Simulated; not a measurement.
C$_{4}$H$_{5}$Cl (`CC1(Cl)C=C1`). The species carries charge 0 and has multiplicity 1.

```csv
atom,x (Å),y (Å),z (Å)
C1,0.064,0.988,-0.839
C2,0.053,0.102,0.373
Cl3,0.357,1.110,1.857
C4,0.505,-1.292,0.411
C5,-0.770,-1.099,0.541
H6,1.027,1.492,-0.942
H7,-0.710,1.755,-0.765
H8,-0.118,0.389,-1.734
H9,1.352,-1.958,0.391
H10,-1.761,-1.487,0.708
```

Q: What are the harmonic wavenumbers in cm⁻¹ at PBE0-D4/def2-TZVP (finite differences of forces, unscaled)? (Estimate.)

A: The calculation gave: 222, 320, 345, 355, 381, 540, 685, 844, 885, 903, 988, 1057, 1083, 1121, 1335, 1404, 1472, 1485, 1723, 3054, 3134, 3137, 3267, 3311.

Q: Is this a minimum?

A: Yes, all 24 modes are real.

Q: Give the ideal-gas thermochemistry at 298.15 K and 1 bar (rigid rotor, harmonic oscillator; point group Cs, symmetry number 1).

A: Zero-point energy 197.7 kJ/mol; H(298) − E = 214.5 kJ/mol; entropy 308.8 J/(mol·K), of which translation 164.8, rotation 109.1, vibration 34.9; G(298) − E = 122.4 kJ/mol.

Q: And at 400, 500, 600, 800 and 1000 K?

A: 
| T (K) | H − E (kJ/mol) | S (J/mol/K) | G − E (kJ/mol) |
| --- | --- | --- | --- |
| 400 | 224.7 | 338.0 | 89.5 |
| 500 | 236.6 | 364.5 | 54.3 |
| 600 | 250.0 | 389.0 | 16.6 |
| 800 | 280.5 | 432.7 | -65.7 |
| 1000 | 314.5 | 470.5 | -156.1 |

Q: Rotational constants (cm⁻¹)?

A: 0.2043, 0.1219, 0.08993.

Wall times of runs on this molecule (10 atoms): PBE0-D4/def2-TZVP relaxation, 21 s; PBE0-D4/def2-TZVP vibrational analysis, 2.4 min. They ran on 4 threads of virtual AMD Turin. The hosts were shared, so the times are rough. The program was a development build.
